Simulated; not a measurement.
# Zinc-blende HgTe: surface energy of the (110) face (lowest termination tried) by level of theory

No measured value is used here.

Put these levels in order of the surface energy of the (110) face (lowest termination tried) that they give for zinc-blende HgTe, smallest first: PBE, PBEsol, r²SCAN.

PBE (0.11 J/m²), r²SCAN (0.15 J/m²), PBEsol (0.18 J/m²)

Density-functional levels without +SOC have no spin–orbit coupling. Computed faces are unreconstructed. Each level is taken at its own relaxed cell. The program's density-functional and Hartree–Fock values are scalar-relativistic unless marked +SOC, with PAW data made under PBE.
